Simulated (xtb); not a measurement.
xtb input (GFN2-xTB):

```bash
xtb mol.xyz --gfn 2 --sp --chrg 1 --uhf 1
```
mol.xyz:
```
5

C      0.00053452     0.00126565     0.33943617
H      0.00225136     0.00533085     1.42969220
F      0.00598628     1.25541479    -0.13307438
F      1.08434551    -0.63379114    -0.12772827
F     -1.09093829    -0.62305973    -0.12434282
```

End of the output:

```
         :::::::::::::::::::::::::::::::::::::::::::::::::::::
         ::                     SUMMARY                     ::
         :::::::::::::::::::::::::::::::::::::::::::::::::::::
         :: total energy             -16.167707880375 Eh    ::
         :: gradient norm              0.101227918260 Eh/a0 ::
         :: HOMO-LUMO gap             15.273989103543 eV    ::
         ::.................................................::
         :: SCC energy               -16.216276483673 Eh    ::
         :: -> isotropic ES            0.192707234681 Eh    ::
         :: -> anisotropic ES          0.013911359235 Eh    ::
         :: -> anisotropic XC         -0.015510500002 Eh    ::
         :: -> dispersion             -0.000959913353 Eh    ::
         :: repulsion energy           0.048568603298 Eh    ::
         :: add. restraining           0.000000000000 Eh    ::
         :: total charge               1.000000000001 e     ::
         :::::::::::::::::::::::::::::::::::::::::::::::::::::

           -------------------------------------------------
          |                Property Printout                |
           -------------------------------------------------

    * Orbital Energies and Occupations

         #    Occupation            Energy/Eh            Energy/eV
      -------------------------------------------------------------
         1        2.0000           -1.2167871             -33.1105
         2        2.0000           -1.2015420             -32.6956
         3        2.0000           -1.2015419             -32.6956
         4        2.0000           -1.0104290             -27.4952
         5        2.0000           -0.9719374             -26.4478
         6        2.0000           -0.9545046             -25.9734
         7        2.0000           -0.9545044             -25.9734
         8        2.0000           -0.8773842             -23.8748
         9        2.0000           -0.8773842             -23.8748
        10        2.0000           -0.8646588             -23.5286
        11        2.0000           -0.8646588             -23.5286
        12        2.0000           -0.8644288             -23.5223
        13        1.0000           -0.8320933             -22.6424 (HOMO)
        14                         -0.2707845              -7.3684 (LUMO)
        15                         -0.2707845              -7.3684
        16                         -0.2564782              -6.9791
        17                         -0.1791892              -4.8760
      -------------------------------------------------------------
Note: The following floating-point exceptions are signalling: IEEE_UNDERFLOW_FLAG IEEE_DENORMAL
normal termination of xtb
                  HL-Gap            0.5613088 Eh           15.2740 eV
             Fermi-level           -0.6996258 Eh          -19.0378 eV

     #   Z          covCN         q      C6AA      α(0)
     1   6 C        3.276     0.451    18.501     6.927
     2   1 H        0.924     0.359     0.558     1.168
     3   9 F        0.787     0.063     8.844     3.513
     4   9 F        0.787     0.063     8.844     3.513
     5   9 F        0.787     0.063     8.844     3.513

 Mol. C6AA /au·bohr⁶  :        191.938118
 Mol. C8AA /au·bohr⁸  :       3856.037522
 Mol. α(0) /au        :         18.633152

Wiberg/Mayer (AO) data.
largest (>0.10) Wiberg bond orders for each atom

 ---------------------------------------------------------------------------
     #   Z sym  total        # sym  WBO       # sym  WBO       # sym  WBO
 ---------------------------------------------------------------------------
     1   6 C    3.851 --     4 F    1.053     3 F    1.053     5 F    1.053
                             2 H    0.693
     2   1 H    0.837 --     1 C    0.693
     3   9 F    1.420 --     1 C    1.053     4 F    0.160     5 F    0.160
     4   9 F    1.420 --     1 C    1.053     3 F    0.160     5 F    0.160
     5   9 F    1.420 --     1 C    1.053     4 F    0.160     3 F    0.160
 ---------------------------------------------------------------------------

Topologies differ in total number of bonds
Writing topology from bond orders to xtbtopo.mol

molecular dipole:
                 x           y           z       tot (Debye)
 q only:        0.002       0.005       1.213
   full:        0.002       0.005       1.446       3.675
molecular quadrupole (traceless):
                xx          xy          yy          xz          yz          zz
 q only:       -1.142       0.000      -1.142       0.005       0.013       2.283
  q+dip:       -2.271       0.000      -2.271       0.011       0.025       4.542
   full:       -2.196       0.000      -2.196       0.010       0.025       4.392

           -------------------------------------------------
          | TOTAL ENERGY              -16.167707880375 Eh   |
          | GRADIENT NORM               0.101227918260 Eh/α |
          | HOMO-LUMO GAP              15.273989103543 eV   |
           -------------------------------------------------

------------------------------------------------------------------------
------------------------------------------------------------------------
 total:
 SCF:
```
